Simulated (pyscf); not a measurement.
H₂N–Cr(=O)(=O)–OH -> O=Cr(=O)=O + NH₃, an elimination (singlet surface; Cr–N, H–O broken, H–N formed). Single points on ωB97X-D3(BJ)/def2-SVP structures (PySCF, gas phase). Energies in kcal/mol from the reactant's lowest minimum found.

Small-basis levels: PySCF, no dispersion term, spherical d functions. AM1 to PM7: differences of heats of formation from MOPAC, which are fitted to 298 K values and so differ in kind from electronic energies by zero-point and thermal terms. GFN2-xTB: tblite. Cost: rough CPU time at the saddle relative to B3LYP/6-31G*+LANL2DZ, from one job on a shared machine.

| level | barrier | reaction energy | cost |
|---|---|---|---|
| HF/6-31G*+LANL2DZ | 44.0 | +49.9 | 0.1 |
| MP2/6-31G*+LANL2DZ | 40.1 | +49.7 | 0.2 |
| SVWN5/6-31G*+LANL2DZ | 30.8 | +68.8 | 1 |
| BP86/6-31G*+LANL2DZ | 33.1 | +52.4 | 2 |
| PBE/6-31G*+LANL2DZ | 32.8 | +53.2 | 2 |
| B3LYP/STO-3G | 33.4 | +96.1 | 0.6 |
| B3LYP/3-21G | 34.0 | +76.0 | 0.6 |
| B3LYP/LANL2DZ | 39.9 | +60.2 | 0.7 |
| B3LYP/6-311+G**+LANL2DZ | 38.6 | +51.2 | 1 |
| PBE/def2-SVP | 32.0 | +55.2 | 2 |
| GFN2-xTB | 45.5 | +80.2 | – |
| PM6 | 54.4 | +55.7 | – |
| ωB97M-D3(BJ)/def2-TZVP | 36.3 | +53.9 | – |

Against the last row the barrier runs from -5.5 (SVWN5/6-31G*+LANL2DZ) to +18.2 kcal/mol (PM6). ωB97M-D3(BJ)/def2-TZVP has limits of its own. On the product side the descent ends in an adduct with a Cr–N contact, 58.6 kcal/mol under the separated species and 39.6 kcal/mol under the saddle at ωB97X-D3(BJ)/def2-TZVP. At ωB97M-D3(BJ) the saddle lies under the separated products, which points to a path from their complex (located at ωB97X-D3(BJ) alone), and parting the products costs more than the saddle. What is counted as broken (Cr–N) persists as a longer contact in the product adduct; parting that adduct is a step of its own. This is the saddle that the search found; another between the same sides may lie lower.
